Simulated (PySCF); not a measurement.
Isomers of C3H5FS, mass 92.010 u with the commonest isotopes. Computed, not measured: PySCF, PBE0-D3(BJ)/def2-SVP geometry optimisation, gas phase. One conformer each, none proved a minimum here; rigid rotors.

Question: Order these by dipole moment, smallest first.
A. `[CH3:1][S:2]/[CH:3]=[CH:4]\[F:5]` with C1–S2–C3–C4 2°
B. `C[C@@]1(F)CS1`
C. `[CH3:1][S:2]/[CH:3]=[CH:4]/[F:5]` with C1–S2–C3–C4 180°

Answer: A (0.38 D), C (1.80 D), B (2.18 D).

Question: Order these by rotational constant C, largest first.
A. `C1S[C@]1(C)F`
B. `[CH3:1][S:2]/[CH:3]=[CH:4]/[F:5]` with C1–S2–C3–C4 180°
C. `[CH3:1][S:2]/[CH:3]=[CH:4]\[F:5]` with C1–S2–C3–C4 2°

Answer: A (3097 MHz), C (2124 MHz), B (1531 MHz).

Question: Order these by radius of gyration √(Σ m r²/M), smallest first.
A. `C[C@@]1(F)CS1`
B. `[CH3:1][S:2]/[CH:3]=[CH:4]\[F:5]` with C1–S2–C3–C4 2°
C. `[CH3:1][S:2]/[CH:3]=[CH:4]/[F:5]` with C1–S2–C3–C4 180°

Answer: A (1.459 Å), B (1.614 Å), C (1.899 Å).

```
       SMILES  point group  Ia (u·Å²)  Ib (u·Å²)  Ic (u·Å²)      κ  μa (D)  μb (D)  μc (D)
     CS/C=C\F      near Cs      74.10     167.16     237.97  -0.62    0.37    0.06    0.06
C[C@@]1(F)CS1           C1      83.93     144.43     163.21  -0.72    0.82    1.35    1.50
     CS/C=C/F           Cs      33.57     299.86     330.15  -0.98    1.62    0.79    0.01
```

Run times: 3 timed runs behind this (PBE0-D3(BJ)/def2-SVP geometry optimisation; inputs of 10 atoms) needed 18 to 38 s of wall time each, on one thread (processor not recorded).
